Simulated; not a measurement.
Cubic perovskite KNbO3 (cubic high-temperature phase) was calculated with r²SCAN+rVV10 (PAW).

Run with plane-wave cutoff 560 eV, 8×8×8 k mesh, Fermi–Dirac smearing 0.01 eV, no spin polarisation, scalar-relativistic PAW data made under PBE.

The cell is scaled about its equilibrium volume:

```
V (Å³/atom)  P (GPa)  direct gap at Γ (eV)  smallest gap on the k mesh (eV)
-----------  -------  --------------------  -------------------------------
11.917         14.15                 2.753                            2.099
12.171          8.92                 2.717                            2.051
12.424          4.22                 2.678                            2.002
12.678          0.00                 2.636                            1.955
12.931         -3.78                 2.593                            1.907
13.185         -7.17                 2.548                            1.860
13.438        -10.20                 2.502                            1.814
```

The fundamental gap (1.95 eV at the equilibrium volume, with added k points) lies elsewhere than Γ–Γ.

Note: the relaxation could not lower the start's symmetry, so the cell can be a saddle point above a distorted one.

Spin–orbit coupling is not included.

The program is a code for electronic structure.
